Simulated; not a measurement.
Breaking the Na1–Cl2 bond in NaCl (multiplicity 1 held). Energies count from the point at 2.363 Å.


R- and RO- levels are restricted; in cc, def2 and unpolarised 6-31G sets they are followed outwards from rest. U- levels take the lowest unrestricted solution at each point, which mixes spins at long bonds. Full CI gives the lowest state of the spin. Left out are points that failed, MP2 points that dive below the minimum, coupled-cluster points behind a jump of the amplitudes or a sharp parting from full CI or MRCI, small-basis points behind a change of solution, and semi-empirical points at long bonds. Levels need not reach the same state.

Frozen-core correlation.

Run with Gaussian orbitals.

Energies in kJ/mol.

```json
[
 {"R (Å)": "1.890", "R-HF/6-31G": "181", "U-HF/6-31G": "181", "R-MP2/6-31G": "186", "R-SCS-MP2/6-31G": "186", "R-CCSDT(Q)/6-31G": "186", "FCI/6-31G": "186"},
 {"R (Å)": "2.127", "R-HF/6-31G": "39", "U-HF/6-31G": "39", "R-MP2/6-31G": "41", "R-SCS-MP2/6-31G": "41", "R-CCSDT(Q)/6-31G": "42", "FCI/6-31G": "42"},
 {"R (Å)": "2.363", "R-HF/6-31G": "0", "U-HF/6-31G": "0", "R-MP2/6-31G": "0", "R-SCS-MP2/6-31G": "0", "R-CCSDT(Q)/6-31G": "0", "FCI/6-31G": "0"},
 {"R (Å)": "2.599", "R-HF/6-31G": "5", "U-HF/6-31G": "5", "R-MP2/6-31G": "3", "R-SCS-MP2/6-31G": "3", "R-CCSDT(Q)/6-31G": "3", "FCI/6-31G": "3"},
 {"R (Å)": "2.836", "R-HF/6-31G": "28", "U-HF/6-31G": "28", "R-MP2/6-31G": "25", "R-SCS-MP2/6-31G": "25", "R-CCSDT(Q)/6-31G": "24", "FCI/6-31G": "24"},
 {"R (Å)": "3.190", "R-HF/6-31G": "74", "U-HF/6-31G": "74", "R-MP2/6-31G": "70", "R-SCS-MP2/6-31G": "70", "R-CCSDT(Q)/6-31G": "69", "FCI/6-31G": "69"},
 {"R (Å)": "3.544", "R-HF/6-31G": "119", "U-HF/6-31G": "119", "R-MP2/6-31G": "116", "R-SCS-MP2/6-31G": "116", "R-CCSDT(Q)/6-31G": "114", "FCI/6-31G": "114"},
 {"R (Å)": "4.135", "R-HF/6-31G": "184", "U-HF/6-31G": "184", "R-MP2/6-31G": "183", "R-SCS-MP2/6-31G": "183", "R-CCSDT(Q)/6-31G": "181", "FCI/6-31G": "181"},
 {"R (Å)": "4.726", "R-HF/6-31G": "234", "U-HF/6-31G": "234", "R-MP2/6-31G": "235", "R-SCS-MP2/6-31G": "235", "R-CCSDT(Q)/6-31G": "233", "FCI/6-31G": "233"},
 {"R (Å)": "5.435", "R-HF/6-31G": "278", "U-HF/6-31G": "278", "R-MP2/6-31G": "281", "R-SCS-MP2/6-31G": "281", "R-CCSDT(Q)/6-31G": "279", "FCI/6-31G": "279"},
 {"R (Å)": "6.380", "R-HF/6-31G": "321", "U-HF/6-31G": "279", "R-MP2/6-31G": "326", "R-SCS-MP2/6-31G": "326", "R-CCSDT(Q)/6-31G": "322", "FCI/6-31G": "322"},
 {"R (Å)": "7.561", "R-HF/6-31G": "359", "U-HF/6-31G": "280", "R-MP2/6-31G": "366", "R-SCS-MP2/6-31G": "365", "R-CCSDT(Q)/6-31G": "left out", "FCI/6-31G": "334"},
 {"R (Å)": "9.452", "R-HF/6-31G": "397", "U-HF/6-31G": "280", "R-MP2/6-31G": "403", "R-SCS-MP2/6-31G": "403", "R-CCSDT(Q)/6-31G": "left out", "FCI/6-31G": "334"}
]
```

Doubts at one or more of the structures used: a restricted determinant that unrestricted orbitals would lower (R-HF/6-31G, R-MP2/6-31G, R-SCS-MP2/6-31G, R-CCSDT(Q)/6-31G); a spin-contaminated determinant (U-HF/6-31G); T1 above 0.05 (R-CCSDT(Q)/6-31G).
